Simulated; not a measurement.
We consider hcp Sc, described by HSE06 (plane waves, PAW).

An unreconstructed slab of the (0001) face, with its geometry taken from r²SCAN and not relaxed again under HSE06 (forces of up to 0.11 eV/Å remain), has 4 atoms, two equal faces of 9.593 Å² each and an energy of -8542.0176 eV. A bulk cell of 2 atoms with the same orientation and in-plane k mesh has -4271.8085 eV. Energies are extrapolated to zero smearing.

Run with plane-wave cutoff 500 eV, 12×12×1 k mesh (along the axes of the cell as run), Fermi–Dirac smearing 0.1 eV, scalar-relativistic PAW data made under PBE.

Worked out: γ = (E_slab − N E_bulk per atom)/2A = [-8542.0176 − 4 × (-4271.8085/2)]/(2 × 9.593) = 0.0834 eV/Å². With 16.022 J/m² per eV/Å² this is 1.34 J/m², or 0.80 eV per surface cell and face.

Note: exact exchange on metals is sensitive to the k mesh and can open a false gap; the run warned that the count of filled bands differs between k points; the run warned that its SCF threshold was loose for the stress; the run warned of electron density left in the vacuum; the run warned that its exchange threshold was loose for the stress.
